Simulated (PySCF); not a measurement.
# trans-1-Chloro-1,1,2-Trifluoroethane (C₂H₂ClF₃): NMR shifts, electronic excitations and K edges in gas and solvents, part 2 of 2

PySCF 2.14.0. Atoms count from 0. Earlier steps stand in the parts before.

### Step 6. Ultraviolet spectrum: PBE0/def2-SVPD in dimethylsulfoxide

What the job is given:

```
{"job": {"kind": "uv", "xc": "PBE0", "basis": "def2-SVPD", "solvent": "dimethylsulfoxide", "nstates": 6, "ntriplets": 0}, "charge": 0, "multiplicity": 1}
F     -0.203131    -1.572010     0.878252
C     -0.162356    -0.219853     0.755334
C      0.149249     0.146639    -0.682746
F      1.327301    -0.348911    -1.058641
F     -0.776605    -0.334181    -1.510024
Cl     0.192633     1.920968    -0.824795
H     -1.136382     0.217498     1.024889
H      0.624054     0.199019     1.402257
```

With the program's defaults for keys left out, this is: TDDFT PBE0/def2-SVPD, vertical, IEF-PCM dimethylsulfoxide (non-equilibrium linear response), core orbitals frozen in the response.

Standard output:

```text
coarse grid: 8296 points
cycle   1  E = -836.0104915927  dE =  8.314e-01  |g| = 7.890e-01  |ddm| = 3.461e+00
cycle   2  E = -835.8636878273  dE =  1.468e-01  |g| = 1.231e+00  |ddm| = 1.856e+00
cycle   3  E = -836.1269322134  dE = -2.632e-01  |g| = 3.920e-02  |ddm| = 1.127e+00
cycle   4  E = -836.1271154177  dE = -1.832e-04  |g| = 2.348e-02  |ddm| = 8.258e-02
cycle   5  E = -836.1272153989  dE = -9.998e-05  |g| = 6.322e-03  |ddm| = 3.127e-02
cycle   6  E = -836.1272238063  dE = -8.407e-06  |g| = 9.730e-04  |ddm| = 8.889e-03
final grid: 79720 points
cycle   7  E = -836.2210047346  dE = -2.348e-05  |g| = 6.009e-03  |ddm| = 4.211e-02
cycle   8  E = -836.2209990391  dE =  5.696e-06  |g| = 8.499e-03  |ddm| = 1.232e-02
cycle   9  E = -836.2210116833  dE = -1.264e-05  |g| = 5.904e-04  |ddm| = 6.846e-03
cycle  10  E = -836.2210117527  dE = -6.947e-08  |g| = 1.195e-04  |ddm| = 7.899e-04
cycle  11  E = -836.2210117555  dE = -2.783e-09  |g| = 3.191e-05  |ddm| = 1.638e-04
cycle  12  E = -836.2210117557  dE = -2.301e-10  |g| = 6.118e-06  |ddm| = 5.158e-05
converged SCF energy = -836.2210117557

Static polarisability (au): isotropic 54.124, principal 49.497 50.077 62.798

Singlet excitations
state   eV       nm        f      main configurations
  1   7.8923    157.1   0.00187   H->L 0.94
  2   7.8937    157.1   0.01078   H-1->L 0.93
  3   8.9488    138.5   0.11238   H-2->L 0.93
  4   9.0668    136.7   0.00083   H-3->L 0.89
  5   9.3687    132.3   0.05362   H->L+1 0.86
  6   9.3709    132.3   0.06870   H-1->L+1 0.92
```

Wall time 32 s (1 thread, shared host).

This run: HOMO -9.75 eV, LUMO -0.07 eV; lowest singlet 7.89 eV.

### Step 7. TDDFT and polarisability: PBE0/def2-SVPD in methanol

The job, as its differences from that of step 6:

```diff
@@ -1,2 +1,2 @@
-{"job": {"kind": "uv", "xc": "PBE0", "basis": "def2-SVPD", "solvent": "dimethylsulfoxide", "nstates": 6, "ntriplets": 0}, "charge": 0, "multiplicity": 1}
+{"job": {"kind": "uv", "xc": "PBE0", "basis": "def2-SVPD", "solvent": "methanol", "nstates": 6, "ntriplets": 0}, "charge": 0, "multiplicity": 1}
 F     -0.203131    -1.572010     0.878252
```

Method: TDDFT PBE0/def2-SVPD, vertical, IEF-PCM methanol (non-equilibrium linear response), core orbitals frozen in the response.

Standard output:

```text
coarse grid: 8296 points
cycle   1  E = -836.0103578870  dE =  8.315e-01  |g| = 7.892e-01  |ddm| = 3.461e+00
cycle   2  E = -835.8632134011  dE =  1.471e-01  |g| = 1.231e+00  |ddm| = 1.857e+00
cycle   3  E = -836.1268444045  dE = -2.636e-01  |g| = 3.920e-02  |ddm| = 1.127e+00
cycle   4  E = -836.1270278524  dE = -1.834e-04  |g| = 2.346e-02  |ddm| = 8.258e-02
cycle   5  E = -836.1271275611  dE = -9.971e-05  |g| = 6.346e-03  |ddm| = 3.128e-02
cycle   6  E = -836.1271360266  dE = -8.465e-06  |g| = 9.753e-04  |ddm| = 8.906e-03
final grid: 79720 points
cycle   7  E = -836.2209171519  dE = -2.348e-05  |g| = 6.006e-03  |ddm| = 4.212e-02
cycle   8  E = -836.2209114528  dE =  5.699e-06  |g| = 8.497e-03  |ddm| = 1.230e-02
cycle   9  E = -836.2209240921  dE = -1.264e-05  |g| = 5.902e-04  |ddm| = 6.842e-03
cycle  10  E = -836.2209241615  dE = -6.943e-08  |g| = 1.197e-04  |ddm| = 7.910e-04
cycle  11  E = -836.2209241643  dE = -2.794e-09  |g| = 3.196e-05  |ddm| = 1.640e-04
cycle  12  E = -836.2209241646  dE = -2.258e-10  |g| = 6.133e-06  |ddm| = 5.164e-05
converged SCF energy = -836.2209241646

Static polarisability (au): isotropic 53.913, principal 49.262 49.880 62.596

Singlet excitations
state   eV       nm        f      main configurations
  1   7.8948    157.0   0.00099   H->L 0.96
  2   7.8969    157.0   0.01084   H-1->L 0.95
  3   8.9559    138.4   0.10388   H-2->L 0.93
  4   9.0706    136.7   0.00074   H-3->L 0.89
  5   9.3757    132.2   0.04946   H->L+1 0.86
  6   9.3775    132.2   0.06191   H-1->L+1 0.91
```

Run time: 29 s. Hardware: 1 thread, shared host.

This run: HOMO -9.75 eV, LUMO -0.07 eV; lowest singlet 7.89 eV.

### Step 8. K-edge absorption: BHandHLYP/def2-SVPD+aug-pcX-1+pcseg-1

The job, as its differences from that of step 7:

```diff
@@ -1,2 +1,2 @@
-{"job": {"kind": "uv", "xc": "PBE0", "basis": "def2-SVPD", "solvent": "methanol", "nstates": 6, "ntriplets": 0}, "charge": 0, "multiplicity": 1}
+{"job": {"kind": "xas", "xc": "BHandHLYP", "basis": {"default": "aug-pcX-1", "H": "pcseg-1", "Cl": "def2-SVPD"}}, "charge": 0, "multiplicity": 1}
 F     -0.203131    -1.572010     0.878252
```

Level: core-valence-separated TDA BHandHLYP/aug-pcX-1 H:pcseg-1 Cl:def2-SVPD, K edges, non-relativistic, gas phase.

Standard output:

```text
coarse grid: 8296 points
cycle   1  E = -836.5958517836  dE =  9.078e-01  |g| = 9.059e-01  |ddm| = 2.905e+00
cycle   2  E = -836.5390789908  dE =  5.677e-02  |g| = 1.143e+00  |ddm| = 1.468e+00
cycle   3  E = -836.7496996213  dE = -2.106e-01  |g| = 4.137e-02  |ddm| = 8.283e-01
cycle   4  E = -836.7500112352  dE = -3.116e-04  |g| = 2.243e-02  |ddm| = 6.546e-02
cycle   5  E = -836.7500971433  dE = -8.591e-05  |g| = 6.938e-03  |ddm| = 2.529e-02
cycle   6  E = -836.7501073945  dE = -1.025e-05  |g| = 1.127e-03  |ddm| = 9.190e-03
cycle   7  E = -836.7501077440  dE = -3.495e-07  |g| = 5.300e-04  |ddm| = 1.912e-03
final grid: 79720 points
cycle   8  E = -836.7926069427  dE = -7.682e-05  |g| = 3.516e-03  |ddm| = 1.948e-02
cycle   9  E = -836.7926067956  dE =  1.471e-07  |g| = 3.262e-03  |ddm| = 4.007e-03
cycle  10  E = -836.7926083027  dE = -1.507e-06  |g| = 4.572e-04  |ddm| = 2.130e-03
cycle  11  E = -836.7926083325  dE = -2.980e-08  |g| = 1.196e-04  |ddm| = 4.234e-04
cycle  12  E = -836.7926083354  dE = -2.865e-09  |g| = 1.536e-05  |ddm| = 1.265e-04
cycle  13  E = -836.7926083354  dE = -4.388e-11  |g| = 8.457e-06  |ddm| = 1.885e-05
converged SCF energy = -836.7926083354

C K edge
   eV          f      from atoms
  287.144   0.04954   C1
  288.645   0.03040   C1
  288.830   0.03994   C1
  288.911   0.08230   C2
  289.283   0.00475   C1
  290.335   0.00434   C1
  290.871   0.01112   C1
  290.884   0.00023   C1
  291.159   0.01034   C1
  291.288   0.08721   C2
  291.784   0.00173   C1
  292.136   0.01220   C1

F K edge
   eV          f      from atoms
  685.324   0.03056   F0
  686.728   0.03444   F3
  686.740   0.03397   F4
  687.289   0.00813   F0
  687.327   0.00570   F3
  687.333   0.00654   F4
  687.912   0.00351   F0
  688.206   0.00053   F0
  688.340   0.00551   F0
  688.396   0.00987   F3
  688.404   0.00924   F4
  688.723   0.00676   F0
  689.013   0.00406   F3
  689.019   0.00515   F4
  689.148   0.00155   F3
  689.157   0.00215   F4
```

It took 31 s on 1 thread, shared host.

### Step 9. Comparing the runs: NMR shifts

Shifts (ppm), means over like atoms, with basis size and wall time:

| run | C2 | C1 | H6 | F3 | F0 | functions | time |
| --- | --- | --- | --- | --- | --- | --- | --- |
| PBE0/pcSseg-1 in dimethylsulfoxide | 135.0 | 86.0 | 4.84 | -78.6 | -245.5 | 119 | 25 s |
| PBE0/pcSseg-1 in methanol | 134.9 | 86.0 | 4.83 | -78.6 | -245.4 | 119 | 21 s |

The continuum's effect on the ground state:

| solvent | ε | polarisation energy (Eh) | μ (D) |
| --- | --- | --- | --- |
| methanol | 32.61 | -0.0061 | 2.38 |
| dimethylsulfoxide | 46.83 | -0.0062 | 2.39 |

### Step 10. Side by side: electronic excitations

Excitations and ground-state properties, with basis size and wall time:

| run | lowest singlet (eV) | brightest (eV) | f | gap (eV) | α (Å³) | μ (D) | functions | time |
| --- | --- | --- | --- | --- | --- | --- | --- | --- |
| PBE0/def2-SVPD | 7.87 | 8.99 | 0.086 | 9.64 | 6.32 | 1.95 | 152 | 39 s |
| PBE0/def2-SVPD in dimethylsulfoxide | 7.89 | 8.95 | 0.112 | 9.68 | 8.02 | 2.51 | 152 | 32 s |
| PBE0/def2-SVPD in methanol | 7.89 | 8.96 | 0.104 | 9.68 | 7.99 | 2.50 | 152 | 29 s |

The continuum's effect on the ground state:

| solvent | ε | polarisation energy (Eh) | μ (D) |
| --- | --- | --- | --- |
| methanol | 32.61 | -0.0063 | 2.50 |
| dimethylsulfoxide | 46.83 | -0.0064 | 2.51 |

### Step 11. What came out

What follows sums up all 2 parts.

| quantity | value |
| --- | --- |
| point group | Cs |
| rotational constants (main isotopes) | 4.64, 2.01, 1.88 GHz |
| 13C shifts against TMS (PBE0/pcSseg-1, dimethylsulfoxide) | 135.0, 86.0 ppm |
| 1H shifts against TMS (PBE0/pcSseg-1, dimethylsulfoxide, means over atoms taken as alike) | 4.84 ppm |
| 19F shifts against CFCl3 (PBE0/pcSseg-1, dimethylsulfoxide, means over atoms taken as alike) | -78.6, -245.5 ppm |
| shieldings of Cl (PBE0/pcSseg-1, dimethylsulfoxide) | Cl5 640.1 ppm |
| lowest singlet (PBE0/def2-SVPD) | 7.87 eV (158 nm), f = 0.000 |
| brightest single state of those computed | state 3, 8.99 eV, f = 0.086 |
| C K edge | first line 287.14 eV, strongest 291.29 eV (f = 0.087) |
| F K edge | first line 685.32 eV, strongest 686.73 eV (f = 0.034) |
| range of the shift of F0 | -245.5 to -245.4 ppm |
| range of the lowest singlet | 7.87 to 7.89 eV |

Over 8 steps the energy fell by 0.028 eV; of the close pairs, C1–C2 changed most, 1.528 to 1.516 Å. At PBE0/pcSseg-1: The largest span, 680 ppm, is at Cl5, where the paramagnetic term is -506 ppm. The lowest singlet, at 7.87 eV, is HOMO→LUMO 0.96 and is dark; of the 6 states computed, the strongest absorption comes from states 5 to 6 together at 9.30 eV (the last computed, so partners may be missing). At the C edge the strongest single line lifts a 1s electron of C2 into several orbitals, led by LUMO+13 (weight 0.45), 4.1 eV above the first line. At the F edge the strongest single line lifts a 1s electron of F3 into several orbitals, led by LUMO+13 (weight 0.19), 1.4 eV above the first line. Absolute edge energies from this method are off by several eV; spacings are better. Among the atoms with a shift in every run: In ppm, F0 moves most: its shift spreads over 0.1 ppm, from -245.5 (PBE0/pcSseg-1 in dimethylsulfoxide) to -245.4 (PBE0/pcSseg-1 in methanol). The continuum holds electrostatics alone: no hydrogen bonds to the solvent, and the gas-phase geometry is kept. The lowest singlet runs from 7.87 eV (PBE0/def2-SVPD) to 7.89 eV (PBE0/def2-SVPD in methanol), while the orbital gap spans 9.64 to 9.68 eV. The lowest state need not be the same one in every run.
